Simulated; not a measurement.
## Worked example: C5H12 + BH(CH3)F → C4H9F + BH(CH3)2

Species: C5H12 (isopentane) `CCC(C)C`, singlet; BH(CH3)F, singlet; C4H9F (2-fluorobutane) `CCC(C)F`, singlet; BH(CH3)2, singlet. The partners trade CH3 for F: C–CH3 and B–F bonds give way to C–F and B–CH3.

Shapes, held fixed at every level: PBE0-D4/def2-TZVP. Flexible molecules stand in one conformer, not always the lowest. Programs: an electronic-structure code. Electronic energies: no zero-point or thermal term.

At CCSD(T)/CBS estimate; 1 Eh = 2625.50 kJ/mol:

| species | energy (Eh) |
| --- | --- |
| C5H12 | -197.504246 |
| BH(CH3)F | -165.102975 |
| C4H9F | -257.430468 |
| BH(CH3)2 | -105.113073 |

Task: Work out ΔE of the reaction at this level.

Result: 
1. Products less reactants: (-257.430468) + (-105.113073) − [(-197.504246) + (-165.102975)] = 0.063680 Eh = +167.2 kJ/mol.

Other levels give +155.3 (PBE-D4/def2-TZVPP) to +177.7 kJ/mol (MP2/def2-TZVPP). No measured value is set beside it here. The CBS estimate extrapolates MP2 from def2-TZVPP and def2-QZVPP and adds CCSD(T) − MP2 in the triple-zeta set, cores frozen.

Cost: 27 of the runs behind this (inputs of 7 to 17 atoms) took 2.1 s to 5.3 min of wall time each (median 11 s), on 2 to 4 threads of AMD EPYC 7R13 (where recorded), plus one NVIDIA H100 GPU for 6 of the runs. Some hosts and some GPUs were shared, so the times are rough. The program was a development build.
